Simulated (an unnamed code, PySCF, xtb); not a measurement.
Bonds broken one at a time in the series NC-X. Gas-phase values, no solvent. Strings in code marks are SMILES.

Quantity: homolytic bond dissociation enthalpy at 298 K (no spin–orbit term), in kcal/mol. Thermal and zero-point terms are GFN2-xTB rigid-rotor harmonic values (xtb).

Level 1: frozen-core MP2/cc-pVTZ // PBE-D3(BJ)/def2-TZVP (unnamed code)
Level 2: M06-2X/6-31G* // PBE-D3(BJ)/def2-TZVP (PySCF)
Level 3: PBE/6-31G* // PBE-D3(BJ)/def2-TZVP (PySCF)
Level 4: HF/cc-pVTZ // PBE-D3(BJ)/def2-TZVP (unnamed code)

| species | level 2 | level 3 | level 4 |
|---|---|---|---|
| C–C bond of `CC(C)C#N`, giving `C[CH]C#N` and `[CH3]` | 85.1 | 78.6 | 48.3 |
| C–S bond of `CSC#N`, giving `N#C[S]` and `[CH3]` | 73.2 | 68.7 | 38.6 |
| C–C bond of `CCC#N`, giving `[CH2]C#N` and `[CH3]` | 87.9 | 83.0 | 50.7 |

Task: What does level 1 give for each?

Result: 
- C–C bond of `CC(C)C#N`, giving `C[CH]C#N` and `[CH3]`: 96.9
- C–S bond of `CSC#N`, giving `N#C[S]` and `[CH3]`: 85.8
- C–C bond of `CCC#N`, giving `[CH2]C#N` and `[CH3]`: 98.7
